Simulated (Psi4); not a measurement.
**UHF/3-21G run of CH5B− (SMILES [BH2-]C)**

Aim: the vertical doublet–quartet gap of CH5B− at UHF/3-21G, from 2 runs. Input form: a Python script.

Program for the calculation: Psi4 1.11.

2 further runs of the same task are left out: 2 set aside as unsound or not needed.

### 1 The system as given

CH5B− has 7 atoms, charge -1, and is taken as a doublet. As SMILES, `[BH2-]C`. The shape is that of a GFN2-xTB optimisation.

Bond lengths: B1–C2 1.642 Å, B1–H3 1.245 Å, B1–H4 1.245 Å, C2–H5 1.102 Å, C2–H6 1.114 Å, C2–H7 1.102 Å. Angles: B1–C2–H5 112.7°, B1–C2–H6 114.9°, B1–C2–H7 112.6°, C2–B1–H3 113.3°, C2–B1–H4 113.3°, H5–C2–H6 104.9°, H5–C2–H7 105.8°, H6–C2–H7 104.9°, H3–B1–H4 112.0°.

### 2 Energy and gradient at UHF/3-21G

Contents of run.py:

```python
import psi4

psi4.set_memory('1600 MB')
psi4.set_num_threads(1)
psi4.core.set_output_file('output.dat', False)

m = psi4.geometry("""
-1 2
B     -0.367620    -0.876680     0.296410
C      0.129860     0.657930    -0.010930
H      0.566410    -1.652080     0.572900
H     -1.111250    -1.340120    -0.587590
H      0.713810     1.090030     0.817870
H      0.779370     0.770230    -0.909000
H     -0.710590     1.350700    -0.179660
symmetry c1
no_reorient
no_com
""")

psi4.set_options({
    'basis': '3-21G',
    'reference': 'uhf',
    'puream': True,
    'e_convergence': 1e-09,
    'd_convergence': 1e-08,
    'scf_type': 'pk',
    'maxiter': 200,
})

energy_value, wavefunction = psi4.gradient('hf', return_wfn=True)
print('gradient / Eh bohr^-1')
print(energy_value.np.round(6))
print(f'energy = {wavefunction.energy():.10f} Eh')
```

Run with:

```bash
$ python run.py
```

output.dat:

```text
[...]
  Running in c1 symmetry.
[...]
  Nuclear repulsion =   30.809888872353742
[...]
  Multiplicity = 2
[...]
  Nalpha       = 9
  Nbeta        = 8
[...]
    Number of basis functions: 28
[...]
   @UHF iter   1:   -64.92465158058093   -8.06671e-01   1.23507e-02 DIIS/ADIIS
[...]
   @UHF iter  13:   -65.01197290009671   -1.19371e-12   8.35615e-09 DIIS
[...]
   @S^2 Observed:                7.581803642E-01
[...]
    Orbital Energies [Eh]
    ---------------------
    Alpha Occupied:
       1A    -10.917052     2A     -7.246293     3A     -0.704607
       4A     -0.410685     5A     -0.322773     6A     -0.317039
       7A     -0.189190     8A     -0.169296     9A     -0.001811
    Alpha Virtual:
      10A      0.484409    11A      0.545825    12A      0.547060
      13A      0.586159    14A      0.587721    15A      0.638878
      16A      0.911816    17A      0.926540    18A      0.975239
      19A      1.150341    20A      1.267608    21A      1.275365
      22A      1.345149    23A      1.542264    24A      1.554211
      25A      1.599739    26A      1.660156    27A      1.678582
[...]
  @UHF Final Energy:   -65.01197290009671
   => Energetics <=
    Nuclear Repulsion Energy =             30.8098888723537421
    One-Electron Energy =                -151.1787254402283907
    Two-Electron Energy =                  55.3568636677779509
    Total Energy =                        -65.0119729000967084
  UHF NO Occupations:
  HONO-2 :    7  A 1.9988770
  HONO-1 :    8  A 1.9981197
[...]
 Multipole Moments:
 ------------------------------------------------------------------------------------
     Multipole            Electronic (a.u.)      Nuclear  (a.u.)        Total (a.u.)
 ------------------------------------------------------------------------------------
 L = 1.  Multiply by 2.5417464519 to convert [e a0] to [Debye]
 Dipole X            :          2.1286486           -1.5518242            0.5768244
 Dipole Y            :          1.8933589           -0.4101840            1.4831749
 Dipole Z            :         -2.5742793            2.1372614           -0.4370179
 Magnitude           :                                                    1.6503087
[...]
  -Total Gradient:
     Atom            X                  Y                   Z
    ------   -----------------  -----------------  -----------------
       1       -0.004427407200     0.008699696650     0.008539151561
       2       -0.005019605182    -0.016318797921     0.003025628293
       3        0.004063882687    -0.001522758107    -0.001896818368
       4        0.000094307914    -0.000716779690    -0.004573281137
       5        0.002341159385     0.002423002382     0.002009690374
       6        0.005007802111     0.004230005197    -0.006037841516
       7       -0.002060139716     0.003205631489    -0.001066529208
[...]
```

Standard output:

```text
gradient / Eh bohr^-1
[[-4.4270e-03  8.7000e-03  8.5390e-03]
 [-5.0200e-03 -1.6319e-02  3.0260e-03]
 [ 4.0640e-03 -1.5230e-03 -1.8970e-03]
 [ 9.4000e-05 -7.1700e-04 -4.5730e-03]
 [ 2.3410e-03  2.4230e-03  2.0100e-03]
 [ 5.0080e-03  4.2300e-03 -6.0380e-03]
 [-2.0600e-03  3.2060e-03 -1.0670e-03]]
energy = -65.0119729001 Eh
```

Wall time 1.3 s (1 thread of Intel Xeon 6975P-C (Granite Rapids), shared host); peak memory 0.18 GiB.

### 3 The quartet at the same level

Contents of ch5b.py:

```python
import psi4

psi4.set_memory('1600 MB')
psi4.set_num_threads(1)
psi4.core.set_output_file('run.log', False)

geom = psi4.geometry("""
-1 4
B     -0.367620    -0.876680     0.296410
C      0.129860     0.657930    -0.010930
H      0.566410    -1.652080     0.572900
H     -1.111250    -1.340120    -0.587590
H      0.713810     1.090030     0.817870
H      0.779370     0.770230    -0.909000
H     -0.710590     1.350700    -0.179660
symmetry c1
""")

options = {'basis': '3-21G', 'reference': 'uhf', 'puream': True, 'e_convergence': 1e-09, 'd_convergence': 1e-08, 'scf_type': 'pk', 'maxiter': 200}
psi4.set_options(options)

result, w = psi4.gradient("hf", return_wfn=True)
psi4.oeprop(w, "QUADRUPOLE", "LOWDIN_CHARGES", "WIBERG_LOWDIN_INDICES")
print('gradient / Eh bohr^-1')
print(result.np.round(6))
print(f'energy = {w.energy():.10f} Eh')
```

Run with:

```bash
$ python ch5b.py
```

run.log (excerpt; [...] marks lines left out):

```text
[...]
  Running in c1 symmetry.
[...]
  Nuclear repulsion =   30.809888872353739
[...]
  Multiplicity = 4
[...]
  Nalpha       = 10
  Nbeta        = 7
[...]
    Number of basis functions: 28
[...]
   @UHF iter   1:   -64.53058406829828   -4.12603e-01   1.28192e-02 ADIIS/DIIS
[...]
   @UHF iter  27:   -64.63135596982656   -1.59162e-12   9.99742e-09 DIIS
[...]
   @S^2 Observed:                3.762386831E+00
[...]
  @UHF Final Energy:   -64.63135596982656
   => Energetics <=
    Nuclear Repulsion Energy =             30.8098888723537385
    One-Electron Energy =                -150.4560726924214578
    Two-Electron Energy =                  55.0148278502411543
    Total Energy =                        -64.6313559698265578
  UHF NO Occupations:
  HONO-2 :    8  A 1.0000000
  HONO-1 :    9  A 1.0000000
[...]
  -Total Gradient:
     Atom            X                  Y                   Z
    ------   -----------------  -----------------  -----------------
       1        0.034414010342    -0.040258772133    -0.061538226453
       2       -0.005092353829    -0.001571299926     0.006650984274
       3       -0.048261090030     0.021068380971    -0.001201222866
       4        0.022215614601     0.008146261790     0.047667630401
       5        0.001427803589     0.007216651489    -0.003391467443
       6       -0.009416731951    -0.001130065400     0.013029860896
       7        0.004712747279     0.006528843209    -0.001217558809
[...]
 Multipole Moments:
 ------------------------------------------------------------------------------------
     Multipole            Electronic (a.u.)      Nuclear  (a.u.)        Total (a.u.)
 ------------------------------------------------------------------------------------
 L = 1.  Multiply by 2.5417464519 to convert [e a0] to [Debye]
 Dipole X            :         -0.4168841            0.8728851            0.4560010
 Dipole Y            :         -0.4868097            1.2455982            0.7587886
 Dipole Z            :          0.4760242           -0.9289359           -0.4529117
 Magnitude           :                                                    0.9943973
 L = 2.  Multiply by 1.3450342976 to convert [e a0^2] to [Debye ang]
 Quadrupole XX       :        -30.5550044           14.0188199          -16.5361845
 Quadrupole XY       :        -13.2007260           11.0844964           -2.1162296
[...]
```

The script printed:

```text
gradient / Eh bohr^-1
[[ 0.034414 -0.040259 -0.061538]
 [-0.005092 -0.001571  0.006651]
 [-0.048261  0.021068 -0.001201]
 [ 0.022216  0.008146  0.047668]
 [ 0.001428  0.007217 -0.003391]
 [-0.009417 -0.00113   0.01303 ]
 [ 0.004713  0.006529 -0.001218]]
energy = -64.6313559698 Eh
```

Wall time 1.3 s (1 thread of Intel Xeon 6975P-C (Granite Rapids), shared host); peak memory 0.18 GiB.

### 4 Summary of results

At UHF/3-21G:

| quantity | value |
| --- | --- |
| doublet: total energy | -65.01197 Eh |
| doublet: HOMO energy (highest over α and β) | -0.05 eV |
| doublet: LUMO energy (lowest over α and β) | 11.32 eV |
| doublet: ⟨S²⟩ | 0.758 |
| doublet: largest force on an atom | 0.892 eV/Å |
| quartet: total energy | -64.63136 Eh |
| quartet: HOMO energy (highest over α and β) | 6.62 eV |
| quartet: ⟨S²⟩ | 3.762 |
| quartet: largest force on an atom | 4.175 eV/Å |
| vertical energy of the quartet above the doublet | 10.357 eV |

In words: At this shape the quartet lies 10.36 eV (239 kcal/mol) above the doublet. For an anion a state so high probably lies above electron detachment. The largest force (doublet) is 0.89 eV/Å: the shape isn't a stationary point for this species at this level. The HOMO (quartet) lies at positive energy, 6.62 eV: the electron is unbound at this level or held by a compact basis; values depend on the basis.
